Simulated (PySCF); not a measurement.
# CHO2 (SMILES [O]C=O) at UCCSDT/STO-3G

Aim: the vertical doublet–quartet gap of CHO2 at UCCSDT/STO-3G, from 2 runs. 

The results are computed with PySCF 2.14.0.

12 further runs of the same task are left out: 3 that didn't finish, 9 set aside as unsound or not needed.

## (1) The structure to begin with

CHO2: 4 atoms, total charge 0, spin state doublet. As SMILES, `[O]C=O`. The shape is that of a PBE0-D4/def2-TZVP optimisation.

Bond lengths: O1–C2 1.215 Å, C2–O3 1.215 Å, C2–H4 1.171 Å. Angles: O1–C2–O3 145.7°, O1–C2–H4 107.1°, O3–C2–H4 107.1°.

## (2) The energy at UCCSDT/STO-3G

The input, start.xyz:

```xyz
4

O     -1.139100     0.040200     0.481900
C     -0.004500    -0.097700     0.071000
O      1.014500    -0.755200     0.138000
H      0.184800     0.752600    -0.711300
```

The input, calc.py:

```python
from pyscf import gto, scf, cc

system = gto.Mole()
system.atom = 'start.xyz'
system.verbose = 3
system.spin = 1
system.basis = 'sto-3g'
system.max_memory = 1860
system.build()

mf = scf.UHF(system)
mf.conv_tol = 1e-10
mf.kernel()
if not mf.converged:
    mf = mf.newton().run(mf.mo_coeff, mf.mo_occ)

mycc = cc.CCSDT(mf, frozen=3)
mycc.kernel()
e_tot = mycc.e_tot
print('E(%s) = %.9f' % ('CCSDT', e_tot))
```

Started as:

```
$ OMP_NUM_THREADS=1 python calc.py
```

What it wrote:

```text
converged SCF energy = -185.51440875022  <S^2> = 0.77890992  2S+1 = 2.0287039
_make_eris_incore_UCCSDT

WARN: A large `blksize_v_aaa` is being used, which may cause large memory consumption
      for storing contraction intermediates. If memory is sufficient, consider using
      `pyscf.cc.uccsdt_highm.UCCSDT` instead.

WARN: A large `blksize_v_aab` is being used, which may cause large memory consumption
      for storing contraction intermediates. If memory is sufficient, consider using
      `pyscf.cc.uccsdt_highm.UCCSDT` instead.

UCCSDT converged
E(UCCSDT) = -185.7393323278459   E_corr = -0.2249235776260241
E_corr(same-spin) = -0.0593975830793838
E_corr(oppo-spin) = -0.16552599454664
E(CCSDT) = -185.739332328
```

Wall time 2.5 s (1 thread of Arm Neoverse V2, shared host); peak memory 0.11 GiB.

## (3) The quartet at the same level

The input, run.py:

```python
from pyscf import gto, cc

mol = gto.Mole()
mol.atom = [
    ('O', (-1.139100, 0.040200, 0.481900)),
    ('C', (-0.004500, -0.097700, 0.071000)),
    ('O', (1.014500, -0.755200, 0.138000)),
    ('H', (0.184800, 0.752600, -0.711300)),
]
mol.spin = 3
mol.charge = 0
mol.verbose = 3
mol.max_memory = 1860
mol.basis = 'sto-3g'
mol.build()

mf = mol.UHF()
mf.conv_tol = 1e-10
mf.kernel()
if not mf.converged:
    mf = mf.newton().run(mf.mo_coeff, mf.mo_occ)

mycc = cc.CCSDT(mf, frozen=3)
mycc.kernel()
e_tot = mycc.e_tot
print('Final energy', e_tot)
```

Started as:

```
$ OMP_NUM_THREADS=1 python run.py
```

What it wrote:

```text
WARN: HOMO 0.192442054429008 >= LUMO -0.378067824442894

converged SCF energy = -185.442665043639  <S^2> = 3.7613899  2S+1 = 4.0056909
_make_eris_incore_UCCSDT

WARN: A large `blksize_v_aaa` is being used, which may cause large memory consumption
      for storing contraction intermediates. If memory is sufficient, consider using
      `pyscf.cc.uccsdt_highm.UCCSDT` instead.

WARN: A large `blksize_v_aab` is being used, which may cause large memory consumption
      for storing contraction intermediates. If memory is sufficient, consider using
      `pyscf.cc.uccsdt_highm.UCCSDT` instead.

UCCSDT converged
E(UCCSDT) = -185.5408384102071   E_corr = -0.09817336656812198
E_corr(same-spin) = -0.0211064415840962
E_corr(oppo-spin) = -0.0770669249840258
Final energy -185.54083841020707
```

Wall time 2.7 s (1 thread of Arm Neoverse V2, shared host); peak memory 0.12 GiB.

## (4) What came out

Level: UCCSDT/STO-3G, 3 core orbitals frozen.

```
                                                           quantity          value
                                              doublet: total energy  -185.73933 Eh
                      doublet: dipole moment (Hartree–Fock density)         1.43 D
doublet: HOMO energy (Hartree–Fock orbitals) (highest over α and β)       -7.02 eV
 doublet: LUMO energy (Hartree–Fock orbitals) (lowest over α and β)        2.72 eV
               doublet: correlation energy (3 core orbitals frozen)     -224.9 mEh
                         doublet: ⟨S²⟩ of the reference determinant          0.779
                                             doublet: T1 diagnostic          0.025
                                              quartet: total energy  -185.54084 Eh
                      quartet: dipole moment (Hartree–Fock density)         0.45 D
quartet: HOMO energy (Hartree–Fock orbitals) (highest over α and β)       -4.56 eV
 quartet: LUMO energy (Hartree–Fock orbitals) (lowest over α and β)        6.71 eV
               quartet: correlation energy (3 core orbitals frozen)      -98.2 mEh
                         quartet: ⟨S²⟩ of the reference determinant          3.761
                                             quartet: T1 diagnostic          0.017
                   vertical energy of the quartet above the doublet       5.401 eV
```

What this shows: At this shape the quartet lies 5.40 eV (125 kcal/mol) above the doublet. In a minimal basis such a difference can be off by several eV, whatever the method. Mulliken charges (doublet) of the mean-field density run from -0.22 on O1 to +0.29 on C2. Mulliken charges (quartet) of the mean-field density run from -0.08 on O1 to +0.08 on H4; they depend strongly on the basis.
